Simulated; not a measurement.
Input file:

```yaml
crystal:
  periodic: [false, false, false]
  atoms:
    - {symbol: Si, position_ang: [0.000000, 0.000000, 0.000000]}
    - {symbol: S, position_ang: [0.000000, 0.000000, 5.178000]}
basis:
  gaussian: {orbitals: cc-pVDZ}
correlation: {method: sc_nevpt2, electrons: outside_noble_gas, active_space: {window: {electrons: 10, orbitals: 8}, shells: [{species: S, l: s, shell: 3}, {species: S, l: p, shell: 3}, {species: Si, l: s, shell: 3}, {species: Si, l: p, shell: 3}]}}
```

```sh
$ dft run in.yaml --threads 1 --pin off --events-out ev --progress --plain --max-ram 2393MiB
```

Output:

```
627 factors; integrals over basis functions are off by at most 1.2e-7 eV
mean field evaluation 1: about -18652.4678 eV, gradient 3.4e1 eV
mean field evaluation 2: about -18652.4679 eV, gradient 3.4e1 eV
mean field evaluation 4: about -18547.9033 eV, gradient 7.5e1 eV
mean field evaluation 8: about -18659.0248 eV, gradient 3.4e1 eV
mean field evaluation 16: about -18672.5312 eV, gradient 2.0e-4 eV
mean field evaluation 32: about -18672.4654 eV, gradient 1.8e-3 eV
mean field evaluation 64: about -18672.4872 eV, gradient 1.1e-1 eV
mean field evaluation 96: about -18672.4292 eV, gradient 2.4e-1 eV
mean field evaluation 128: about -18672.4793 eV, gradient 5.0e-2 eV
mean field evaluation 160: about -18672.5312 eV, gradient 2.4e-2 eV
mean field evaluation 192: about -18672.5130 eV, gradient 1.5e-1 eV
mean field evaluation 224: about -18672.4682 eV, gradient 4.8e-1 eV
mean field evaluation 256: about -18672.5321 eV, gradient 4.3e-1 eV
mean field evaluation 288: about -18655.1693 eV, gradient 1.0e1 eV
mean field evaluation 320: about -18672.5308 eV, gradient 3.0e-1 eV
mean field -18672.53121842 eV, -686.2028655806 hartree, gradient 1.5e-6 eV, S^2 0.000000; 23 other end points of the search recorded, 0 dependent functions left out; unrestricted orbitals would lower it
reference -18672.53121842 eV, -686.2028655806 hartree; 15, 15 occupied and 21, 21 virtual orbitals, 627 factors
state -18676.62763349 eV, -686.3534060578 hartree
state -18676.62763349 eV, -686.3534060578 hartree; corrected -18679.92766493 eV, -686.4746799765 hartree
Total energy: -18679.92766493 eV, -686.4746799765 hartree
Checks for a lower state left out: starts, orbital_swaps
```

Natural occupations: 2.0000 2.0000 1.9604 1.0086 1.0085 0.9916 0.9914 0.0396.

Ran on 1 thread of Arm Neoverse V1, shared host: 4.8 s wall, 0.1 GiB peak host memory.
